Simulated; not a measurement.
fcc Cu was calculated with PBE (PAW).

Run with plane-wave cutoff 500 eV, 16×10×1 k mesh (along the axes of the cell as run), Fermi–Dirac smearing 0.1 eV, scalar-relativistic PAW data made under PBE.

Problem. Give the computed surface energy of the (310) face and work function of the (310) face.

Solution. 
- surface energy of the (310) face = 1.63 J/m²
- work function of the (310) face = 4.34 eV

The slab of 20 atoms is relaxed and unreconstructed.

The computed numbers hold no vibrational or temperature effects.
